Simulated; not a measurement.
Geometry (Å), basis def2-TZVPD:
```xyz
2

F      0.00000     0.00000    -0.10165
H      0.00000     0.00000     0.91483
```

Output of a run of the program:

```
Functional definition: B97M-V
integrals: 0.01 GiB planned
248 factors; their error is unknown
mean field: 0.12 GiB planned
mean field evaluation 1: about -2712.5410 eV, gradient 4.4e1 eV
mean field evaluation 2: about -2710.8093 eV, gradient 4.9e1 eV
mean field evaluation 4: about -2717.5185 eV, gradient 3.8e-1 eV
mean field evaluation 8: about -2717.5143 eV, gradient 2.3e-3 eV
mean field -2717.51426934 eV, -99.8668074008 hartree, gradient 4.2e-5 eV, S^2 0.752976; 0 other end points of the search recorded, 0 dependent functions left out
the calculation of the forces begins
reference -2717.51428933 eV, -99.8668081354 hartree; 5, 4 occupied and 44, 45 virtual orbitals, 248 factors
Total energy: -2717.51428933 eV, -99.8668081354 hartree
Atom 0 at    -0.000000    -0.000000    -0.101647 Å, force    -0.000000     0.000000     0.264377 eV/Å
Atom 1 at     0.000000     0.000000     0.914827 Å, force     0.000000    -0.000000    -0.264377 eV/Å
Dipole moment:     0.000000    -0.000000     0.491386 e Å
```

Question: Write an input that produces this run.

Answer: This is not unique; one that fits is 
Input:
```yaml
crystal:
  periodic: [false, false, false]
  atoms:
    - {symbol: F, position_ang: [-0.00000000, -0.00000000, -0.10164744]}
    - {symbol: H, position_ang: [0.00000000, 0.00000000, 0.91482694]}
basis:
  gaussian:
    orbitals: def2-TZVPD
hamiltonian:
  xc: {name: B97M-V}
total_charge: 1
magnetization: {spin_polarized: true, initial_magnetization: 1}
output: {forces: true}
```
